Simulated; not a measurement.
Geometry optimisation, RKS B3LYP-D4/6-31G*.

The input (input.yaml):

```yaml
crystal:
  periodic: [false, false, false]
  atoms:
    - { symbol: O, position_ang: [-1.6635, 0.5053, -0.5894] }
    - { symbol: C, position_ang: [-0.3271, 0.8271, -0.3836] }
    - { symbol: C, position_ang: [-0.11218, 2.28904, 0.00329] }
    - { symbol: C, position_ang: [0.00589, 2.78449, -1.45287] }
    - { symbol: S, position_ang: [0.51309, 1.11055, -1.95306] }
    - { symbol: H, position_ang: [-2.1596, 1.1748, 0.0106] }
    - { symbol: H, position_ang: [0.20303, 0.12385, 0.28316] }
    - { symbol: H, position_ang: [0.90436, 2.47451, 0.54887] }
    - { symbol: H, position_ang: [-0.85169, 2.75283, 0.56213] }
    - { symbol: H, position_ang: [0.63594, 3.58592, -1.71241] }
    - { symbol: H, position_ang: [-1.04867, 3.01212, -1.90589] }
basis:
  gaussian: { orbitals: "6-31G*" }
hamiltonian:
  xc: b3lyp
  dispersion: d4
relax:
  f_tol: 0.015
  max_steps: 40
```

Command:

```bash
$ dft run input.yaml --threads 1 --pin off --max-ram 2048MiB --backend cpu --events-out ev --progress --plain --runs-dir out
```

Task: Where does it end, and by what steps?

Result: The forces met the threshold. After 31 steps the energy has fallen by 0.694 eV; H6 moved furthest, 1.61 Å.

```tsv
step	energy less start (eV)	largest force component (eV/Å)	accepted
0	0.0000	3.413	yes
2	-0.4996	0.188	yes
4	-0.5137	0.119	yes
6	-0.5249	0.918	yes
8	-0.5401	0.639	no
10	-0.5622	0.120	yes
12	-0.5682	0.056	yes
14	-0.5689	0.055	yes
16	-0.5634	0.921	no
18	-0.5794	0.276	yes
20	-0.6375	0.408	yes
22	-0.6843	0.235	yes
24	-0.6775	0.396	no
26	-0.6915	0.065	yes
28	-0.6312	0.963	no
30	-0.6891	0.154	no
31	-0.6935	0.013	yes
```

```xyz
11
Properties=species:S:1:pos:R:3
O -1.703 0.589 0.243
C -0.504 1.024 -0.314
C -0.290 2.529 -0.116
C 0.220 2.842 -1.536
S -0.413 1.226 -2.196
H -1.749 -0.378 0.179
H 0.342 0.406 0.013
H 0.378 2.802 0.708
H -1.268 2.985 0.058
H 1.308 2.899 -1.610
H -0.221 3.716 -2.019
```

Whether the end is a true minimum wasn't checked by a vibrational analysis.

The run took 2 min on 1 thread of Intel(R) Xeon(R) Platinum 8375C CPU @ 2.90GHz (Ice Lake), on a shared host, peak memory 0.21 GiB.
